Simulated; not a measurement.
System: cubic Cu3N. Method: r²SCAN (PAW).

Run with plane-wave cutoff 560 eV, 10×10×10 k mesh, Fermi–Dirac smearing 0.01 eV, no spin polarisation, scalar-relativistic PAW data made under PBE.

Cell (measured lattice):

Space group Pm-3m (No. 221); a = 3.807 Å, b = 3.807 Å, c = 3.807 Å, α = 90.00°, β = 90.00°, γ = 90.00°

| atom | site | symmetry | x | y | z |
|---|---|---|---|---|---|
| Cu | 3d | 4/mm.m | 0.0000 | 0.0000 | 0.5000 |
| N | 1a | m-3m | 0.0000 | 0.0000 | 0.0000 |

Problem. Give the computed band gap, smallest direct gap on the k points sampled and direct gap at Γ.

Solution. 
* **band gap**: 0.29 eV (indirect)
* **smallest direct gap on the k points sampled**: 0.87 eV
* **direct gap at Γ**: 3.02 eV

Note: cell and atoms aren't relaxed at this level (pressure -1.9 GPa).
